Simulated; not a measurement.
What each rung costs, and what it gives

The pair of N2 (SMILES N#N, atoms 1–2) and CH2F2 (SMILES FCF, atoms 3–7), both closed shells, in one local arrangement (a lower one may exist), relaxed at PBE0-D4/def2-TZVP:

| atom | x (Å) | y (Å) | z (Å) |
| --- | --- | --- | --- |
| N1 | -0.3046 | -0.7153 | -3.1243 |
| N2 | -0.2264 | -0.0092 | -2.2986 |
| F3 | 0.2316 | 0.3428 | 2.3735 |
| C4 | 0.1011 | 0.2006 | 1.0358 |
| F5 | 0.0807 | -1.1199 | 0.7442 |
| H6 | -0.8477 | 0.6448 | 0.7237 |
| H7 | 0.9654 | 0.6561 | 0.5455 |

Interaction energies are counterpoise-corrected; the time is that of the whole pair.

Computed with an electronic-structure code (basis: as named in each row); correlated methods freeze the cores. B3LYP uses VWN-RPA correlation. Extrapolation: Hartree–Fock as exp(−7.88 √X), correlation as X^−2.97.

Times are rough, for one single point on 4 threads of a shared host (Intel Xeon Platinum 8559C).

The estimate by CCSD(T) at an estimated basis limit (MP2 extrapolated from triple and quadruple zeta, plus CCSD(T) − MP2 in triple zeta) is -0.037 eV.

```
   method        basis  time (s)  interaction energy (eV)  method less estimate
       HF       STO-3G   under 1                   -0.007                 0.030
   PBE-D4       STO-3G   under 1                   -0.028                 0.010
    SPW92     def2-SVP   under 1                   -0.051                -0.014
   PBE-D4     def2-SVP   under 1                   -0.041                -0.003
 B3LYP-D4        6-31G   under 1                   -0.048                -0.010
  PBE0-D4     def2-SVP   under 1                   -0.039                -0.002
   PBE-D4  def2-TZVPPD   under 1                   -0.039                -0.002
revPBE-D4  def2-TZVPPD   under 1                   -0.026                 0.011
  BLYP-D4  def2-TZVPPD   under 1                   -0.024                 0.013
  wB97M-V     def2-SVP   under 1                   -0.037                 0.001
  PBE0-D4  def2-TZVPPD         1                   -0.036                 0.001
 B3LYP-D4  def2-TZVPPD         1                   -0.031                 0.007
  CCSD(T)     def2-SVP         1                   -0.023                 0.014
 HSE06-D4  def2-TZVPPD         1                   -0.036                 0.001
r2SCAN-D4  def2-TZVPPD         1                   -0.034                 0.004
   B2PLYP  def2-TZVPPD         2                   -0.017                 0.020
   B97M-V  def2-TZVPPD         2                   -0.036                 0.001
  wB97X-V  def2-TZVPPD         2                   -0.039                -0.001
  wB97M-V  def2-TZVPPD         2                   -0.035                 0.002
      MP2  def2-QZVPPD         6                   -0.038                -0.001
  CCSD(T)  def2-TZVPPD        35                   -0.034                 0.003
```

No T1 diagnostic of these runs exceeds 0.014.
